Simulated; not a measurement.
Input (CCSD(T)/def2-TZVPPD):
A basis named .json is the Basis Set Exchange file of that set.

Input:
```yaml
crystal:
  periodic: [false, false, false]
  atoms:
    - {symbol: P, position_ang: [0.00032744, 0.00049281, 0.06308582]}
    - {symbol: H, position_ang: [-0.03026407, 1.34802484, -0.32583010]}
    - {symbol: H, position_ang: [1.18225281, -0.65296472, -0.31649250]}
    - {symbol: H, position_ang: [-1.15690038, -0.70245221, -0.30396469]}
basis:
  gaussian:
    orbitals: def2-TZVPPD.json
total_charge: 1
magnetization: {spin_polarized: true, initial_magnetization: 1}
correlation: {method: ccsd_t, electrons: outside_noble_gas}
```

Output:

```
Functional definition: HF
integrals: 0.17 GiB planned
541 factors; integrals over basis functions are off by at most 8.8e-4 eV
mean field: 0.17 GiB planned
mean field evaluation 1: about -9310.1387 eV, gradient 8.8e0 eV
mean field evaluation 2: about -9310.1392 eV, gradient 8.8e0 eV
mean field evaluation 4: about -9310.8996 eV, gradient 1.1e0 eV
mean field evaluation 8: about -9310.9209 eV, gradient 4.2e-4 eV
mean field evaluation 16: about -9310.9201 eV, gradient 1.2e-1 eV
mean field -9310.92087577 eV, -342.1700310158 hartree, gradient 2.8e-6 eV, S^2 0.757713; 0 other end points of the search recorded, 0 dependent functions left out
5 core orbitals not correlated
reference -9310.92087577 eV, -342.1700310158 hartree; 4, 3 occupied and 90, 91 virtual orbitals, 541 factors
second order -3.55221134 eV of doubles, -0.00000000 eV of singles
coupled cluster: 0.40 GiB planned
cycle   1  -4.07717005 eV  change   -5.2e-1 eV  update   5.2e-2
cycle   2  -4.27675126 eV  change   -2.0e-1 eV  update   1.9e-2
cycle   3  -4.28390420 eV  change   -7.2e-3 eV  update   5.3e-3
cycle   4  -4.28378529 eV  change    1.2e-4 eV  update   1.8e-3
cycle   5  -4.28361680 eV  change    1.7e-4 eV  update   7.5e-4
cycle   6  -4.28370040 eV  change   -8.4e-5 eV  update   2.3e-4
cycle   7  -4.28376737 eV  change   -6.7e-5 eV  update   7.2e-5
cycle   8  -4.28377638 eV  change   -9.0e-6 eV  update   2.2e-5
cycle   9  -4.28376984 eV  change    6.5e-6 eV  update   6.1e-6
perturbative correction -0.11790374 eV, -0.0043328825 hartree
Total energy: -9315.32254935 eV, -342.3317895362 hartree
```
